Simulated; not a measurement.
System: cubic perovskite BaSnO3. Method: PBE0 (plane waves, PAW).

Numerical settings: plane-wave cutoff 520 eV, 6×6×6 k mesh, scalar-relativistic PAW data made under PBE.

Computed at the level's own relaxed cell.

```
CELL_PARAMETERS angstrom
      4.12063     0.00000     0.00000
      0.00000     4.12063     0.00000
      0.00000     0.00000     4.12063
ATOMIC_POSITIONS crystal
  Ba 0.00000 0.00000 0.00000
  Sn 0.50000 0.50000 0.50000
  O  0.50000 0.00000 0.50000
  O  0.00000 0.50000 0.50000
  O  0.50000 0.50000 0.00000
```

Task: Give the elastic tensor (Voigt notation, GPa, ions relaxed, in the Cartesian axes of the cell as printed).

Result: 
```
  294.8    94.2    94.2     0.0     0.0     0.0
   94.2   294.8    94.2     0.0     0.0     0.0
   94.2    94.2   294.8     0.0     0.0     0.0
    0.0     0.0     0.0   104.2     0.0     0.0
    0.0     0.0     0.0     0.0   104.2     0.0
    0.0     0.0     0.0     0.0     0.0   104.2
```

Note: the relaxation could not lower the start's symmetry, so the cell can be a saddle point above a distorted one.

Computed values are for the static lattice.

The program is a quantum-chemistry and plane-wave code.
